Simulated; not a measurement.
Molecular dynamics of C₃H₆O₂

The input (input.yaml):

```yaml
crystal:
  periodic: [false, false, false]
  atoms:
    - { symbol: C, position_ang: [-0.267612, 0.191789, -3.184413] }
    - { symbol: O, position_ang: [-1.194529, 0.826633, -3.410831] }
    - { symbol: C, position_ang: [0.080005, -0.782031, 1.376126] }
    - { symbol: C, position_ang: [0.591267, 0.206541, 0.302556] }
    - { symbol: O, position_ang: [-0.455558, 0.723848, -0.529719] }
    - { symbol: H, position_ang: [0.916343, -1.186032, 1.938211] }
    - { symbol: H, position_ang: [-0.454833, -1.603986, 0.910221] }
    - { symbol: H, position_ang: [-0.590778, -0.283749, 2.070652] }
    - { symbol: H, position_ang: [1.287898, -0.309182, -0.364115] }
    - { symbol: H, position_ang: [1.143744, 1.018994, 0.791005] }
    - { symbol: H, position_ang: [-1.055949, 1.197274, 0.100206] }
magnetization:
  spin_polarized: true
basis:
  gaussian: { orbitals: STO-3G }
hamiltonian:
  xc: hf
md:
  timestep: 0.5
  n_steps: 150
  ensemble: nvt_nose_hoover
  temperature: 2000.0
  initial_velocities: maxwell_boltzmann
  seed: 413630
  masses: [{ species: H, mass: 2.014 }]
```

Run as:

```bash
$ dft run input.yaml --threads 1 --pin off --max-ram 2048MiB --backend cpu --events-out ev --progress --plain --runs-dir out
```

It starts from a relaxed structure.

Output, in part (one step line in 6, the closing report, with atoms numbered from 0):

```
md step     0: t =     0.00 fs  T =  2000.0 K  F+E_penalty+E_count = -7166.40494518 eV  E_kin = 2.326680 eV  conserved = -7164.07826520 eV  (37 SCF iters)
md step     6: t =     3.00 fs  T =   828.8 K  F+E_penalty+E_count = -7165.02565991 eV  E_kin = 0.964229 eV  conserved = -7164.06160306 eV  (34 SCF iters)
md step    12: t =     6.00 fs  T =  1223.0 K  F+E_penalty+E_count = -7165.49228644 eV  E_kin = 1.422748 eV  conserved = -7164.07078435 eV  (33 SCF iters)
md step    18: t =     9.00 fs  T =   881.8 K  F+E_penalty+E_count = -7165.08674455 eV  E_kin = 1.025882 eV  conserved = -7164.06465904 eV  (31 SCF iters)
md step    24: t =    12.00 fs  T =  1578.5 K  F+E_penalty+E_count = -7165.90533979 eV  E_kin = 1.836372 eV  conserved = -7164.07605872 eV  (31 SCF iters)
md step    30: t =    15.00 fs  T =  1161.6 K  F+E_penalty+E_count = -7165.40382299 eV  E_kin = 1.351338 eV  conserved = -7164.06527624 eV  (34 SCF iters)
md step    36: t =    18.00 fs  T =  1035.4 K  F+E_penalty+E_count = -7165.25324337 eV  E_kin = 1.204509 eV  conserved = -7164.06611047 eV  (33 SCF iters)
md step    42: t =    21.00 fs  T =  1189.6 K  F+E_penalty+E_count = -7165.43284580 eV  E_kin = 1.383965 eV  conserved = -7164.07308741 eV  (33 SCF iters)
md step    48: t =    24.00 fs  T =   980.5 K  F+E_penalty+E_count = -7165.17913025 eV  E_kin = 1.140606 eV  conserved = -7164.06854558 eV  (32 SCF iters)
md step    54: t =    27.00 fs  T =  1240.1 K  F+E_penalty+E_count = -7165.47202838 eV  E_kin = 1.442704 eV  conserved = -7164.06888376 eV  (32 SCF iters)
md step    60: t =    30.00 fs  T =   920.0 K  F+E_penalty+E_count = -7165.08642353 eV  E_kin = 1.070317 eV  conserved = -7164.06452343 eV  (33 SCF iters)
md step    66: t =    33.00 fs  T =  1274.4 K  F+E_penalty+E_count = -7165.49549292 eV  E_kin = 1.482612 eV  conserved = -7164.07219034 eV  (34 SCF iters)
md step    72: t =    36.00 fs  T =   948.5 K  F+E_penalty+E_count = -7165.09862016 eV  E_kin = 1.103387 eV  conserved = -7164.06570632 eV  (31 SCF iters)
md step    78: t =    39.00 fs  T =  1119.2 K  F+E_penalty+E_count = -7165.28629118 eV  E_kin = 1.302043 eV  conserved = -7164.06763651 eV  (31 SCF iters)
md step    84: t =    42.00 fs  T =  1102.9 K  F+E_penalty+E_count = -7165.25396677 eV  E_kin = 1.283060 eV  conserved = -7164.06849569 eV  (33 SCF iters)
md step    90: t =    45.00 fs  T =  1017.2 K  F+E_penalty+E_count = -7165.13793879 eV  E_kin = 1.183340 eV  conserved = -7164.06649624 eV  (35 SCF iters)
md step    96: t =    48.00 fs  T =  1240.3 K  F+E_penalty+E_count = -7165.38285972 eV  E_kin = 1.442888 eV  conserved = -7164.06867424 eV  (32 SCF iters)
md step   102: t =    51.00 fs  T =   942.4 K  F+E_penalty+E_count = -7165.01208615 eV  E_kin = 1.096369 eV  conserved = -7164.06313364 eV  (31 SCF iters)
md step   108: t =    54.00 fs  T =  1311.7 K  F+E_penalty+E_count = -7165.43181760 eV  E_kin = 1.525925 eV  conserved = -7164.07239186 eV  (32 SCF iters)
md step   114: t =    57.00 fs  T =   803.6 K  F+E_penalty+E_count = -7164.81266643 eV  E_kin = 0.934874 eV  conserved = -7164.06314747 eV  (34 SCF iters)
md step   120: t =    60.00 fs  T =  1405.9 K  F+E_penalty+E_count = -7165.49921415 eV  E_kin = 1.635487 eV  conserved = -7164.06902089 eV  (33 SCF iters)
md step   126: t =    63.00 fs  T =  1151.9 K  F+E_penalty+E_count = -7165.17014929 eV  E_kin = 1.340023 eV  conserved = -7164.06509863 eV  (30 SCF iters)
md step   132: t =    66.00 fs  T =  1384.8 K  F+E_penalty+E_count = -7165.42574485 eV  E_kin = 1.611033 eV  conserved = -7164.07358919 eV  (32 SCF iters)
md step   138: t =    69.00 fs  T =   814.9 K  F+E_penalty+E_count = -7164.72633779 eV  E_kin = 0.947968 eV  conserved = -7164.06281465 eV  (57 SCF iters)
md step   144: t =    72.00 fs  T =  1212.5 K  F+E_penalty+E_count = -7165.17106803 eV  E_kin = 1.410568 eV  conserved = -7164.06553092 eV  (34 SCF iters)
md step   150: t =    75.00 fs  T =  1575.0 K  F+E_penalty+E_count = -7165.56155452 eV  E_kin = 1.832286 eV  conserved = -7164.07248428 eV  (55 SCF iters)
Total energy: -7165.56155452 eV, -263.3295301364 hartree
Atom 0 at     0.011235     0.895993    -3.122954 Å, force    -0.440013    -0.205258     0.017014 eV/Å
Atom 1 at    -0.933657     0.258886    -2.984559 Å, force     0.351694     0.213797    -0.342677 eV/Å
Atom 2 at     0.135546    -0.709508     1.295258 Å, force    -3.307841     1.223140    -3.606597 eV/Å
Atom 3 at     0.277387    -0.098353    -0.140966 Å, force    -0.642672     3.628148     2.863297 eV/Å
Atom 4 at    -0.724481     0.961648    -0.386826 Å, force     0.331088    -2.952093    -0.999513 eV/Å
Atom 5 at     1.044062    -0.860676     1.665596 Å, force     4.770655    -0.987199     2.326912 eV/Å
Atom 6 at    -0.419193    -1.603228     1.287711 Å, force    -0.527496    -1.592753    -0.311507 eV/Å
Atom 7 at    -0.418459    -0.072117     1.913664 Å, force    -0.634133     1.562313     1.162628 eV/Å
Atom 8 at     0.085259    -0.802066    -0.857752 Å, force    -0.962694    -2.814915    -2.419500 eV/Å
Atom 9 at     1.324233     0.180667    -0.311215 Å, force    -0.250774     0.723742     0.163671 eV/Å
Atom 10 at    -0.427819     1.797908    -0.012399 Å, force     1.312188     1.201076     1.146272 eV/Å
Dipole moment:     0.236876     0.030387     0.176346 e Å
```

All steps were run. The conserved energy stayed within 1.7 meV per atom of its start (net change 0.53 meV per atom), so the integration is sound. The mean temperature of the second half is 42 % below the set value. A run of 0.075 ps of so small a system gives no equilibrium averages. Limits of this set-up: minimal basis.

The same pairs are bonded in the first frame and the last. Pairs count as bonded within 1.25 times the sum of covalent radii (0.12 Å more for H–H).

Last frame:

```xyz
11
Properties=species:S:1:pos:R:3
C 0.011 0.896 -3.123
O -0.934 0.259 -2.985
C 0.136 -0.710 1.295
C 0.277 -0.098 -0.141
O -0.725 0.962 -0.387
H 1.044 -0.861 1.666
H -0.419 -1.603 1.288
H -0.418 -0.072 1.914
H 0.085 -0.802 -0.858
H 1.324 0.181 -0.311
H -0.428 1.798 -0.012
```

The run took 5 min on 1 thread of AMD EPYC (Zen 3), with other jobs on the host, peak memory 0.093 GiB.
